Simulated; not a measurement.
# [NO2]+ (SMILES O=[N+]=O): B3LYP/STO-3G

What is the energy change on altering one bond length of [NO2]+ at B3LYP/STO-3G? 

Program for the calculation: unnamed code.

**1. Starting point**

The species is [NO2]+ (3 atoms), typed as a singlet with charge +1. SMILES: `O=[N+]=O`. Geometry: relaxed at PBE0-D4/def2-TZVP.

Bond lengths: O1–N2 1.110 Å, N2–O3 1.110 Å. Angles: O1–N2–O3 180.0°.

**2. A single-point energy at B3LYP/STO-3G**

File in.yaml:

```yaml
basis:
  gaussian: {orbitals: STO-3G}
crystal:
  periodic: [false, false, false]
  atoms:
    - {symbol: O, position_ang: [-0.572980, 0.927020, -0.209580]}
    - {symbol: "N", position_ang: [-0.000010, -0.000010, -0.000000]}
    - {symbol: O, position_ang: [0.572990, -0.927010, 0.209580]}
total_charge: 1
hamiltonian: {xc: {name: B3LYP}}
accuracy: high
```

Launch:

```sh
dft run in.yaml --threads 1 --pin off --max-ram 3480MiB --events-out events.jsonl --progress --plain --runs-dir runs
```

The program printed:

```text
Warning: RAYON_NUM_THREADS=1 ignored (pool sized by the plan → 1); use --threads N
Functional definition: B3LYP
  name "B3LYP"
  parameter a0 = 0.2
  parameter ax = 0.72
  parameter ac = 0.81
  exchange = (1 - a0 - ax)*slater_x + ax*b88_x + a0*exact_x
  correlation = (1 - ac)*vwn_rpa_c + ac*lyp_c
251 factors; integrals over basis functions are off by at most 3.2e-8 eV
mean field evaluation 1: about -5490.8750 eV, gradient 3.2e1 eV
mean field evaluation 2: about -5488.5428 eV, gradient 4.5e1 eV
mean field evaluation 4: about -5493.3305 eV, gradient 3.2e-2 eV
mean field evaluation 8: about -5493.3117 eV, gradient 1.3e-3 eV
mean field evaluation 16: about -5493.3117 eV, gradient 1.3e-8 eV
mean field -5493.31166545 eV, -201.8754802050 hartree, gradient 1.3e-8 eV, S^2 0.000000; 0 other end points of the search recorded, 0 dependent functions left out
reference -5493.31168034 eV, -201.8754807522 hartree; 11, 11 occupied and 4, 4 virtual orbitals, 251 factors
Total energy: -5493.31168034 eV, -201.8754807522 hartree
```

It took 0.81 s on 1 thread of Intel Xeon Platinum 8488C (Sapphire Rapids), shared host.

**3. The distorted shape**

File in.yaml:

```yaml
crystal:
  periodic: [false, false, false]
  atoms:
    - {symbol: O, position_ang: [-0.716212, 1.158761, -0.261971]}
    - {symbol: N, position_ang: [-0.000010, -0.000010, -0.000000]}
    - {symbol: O, position_ang: [0.572990, -0.927010, 0.209580]}
basis:
  gaussian:
    orbitals: STO-3G
total_charge: 1
hamiltonian:
  xc: {name: B3LYP}
accuracy: high
```

Launch:

```sh
dft run in.yaml --threads 1 --pin off --max-ram 3480MiB --events-out events.jsonl --progress --plain --runs-dir runs
```

The program printed (excerpt; [...] marks lines left out):

```text
Warning: RAYON_NUM_THREADS=1 ignored (pool sized by the plan → 1); use --threads N
[... 7 set-up lines as earlier in the session ...]
249 factors; integrals over basis functions are off by at most 2.5e-8 eV
mean field evaluation 1: about -5490.2683 eV, gradient 3.6e1 eV
mean field evaluation 2: about -5403.9098 eV, gradient 1.5e2 eV
mean field evaluation 4: about -5492.3109 eV, gradient 2.5e1 eV
mean field evaluation 8: about -5493.9542 eV, gradient 8.0e-2 eV
mean field evaluation 16: about -5493.9183 eV, gradient 2.1e-3 eV
mean field -5493.91834427 eV, -201.8977752403 hartree, gradient 1.1e-9 eV, S^2 0.000000; 0 other end points of the search recorded, 0 dependent functions left out
reference -5493.91835949 eV, -201.8977757995 hartree; 11, 11 occupied and 4, 4 virtual orbitals, 249 factors
Total energy: -5493.91835949 eV, -201.8977757995 hartree
```

It took 0.71 s on 1 thread of Intel Xeon Platinum 8488C (Sapphire Rapids), shared host.

**4. Results**

At B3LYP/STO-3G:

| quantity | value |
| --- | --- |
| first shape: total energy | -201.87548 Eh |
| distorted shape: total energy | -201.89778 Eh |
| energy change with the O1–N2 bond stretched from 1.110 to 1.387 Å | -0.607 eV |

With the O1–N2 bond stretched from 1.110 to 1.387 Å the energy falls by 0.61 eV (58.5 kJ/mol). The first shape isn't relaxed at this level, so the change isn't measured from a minimum.
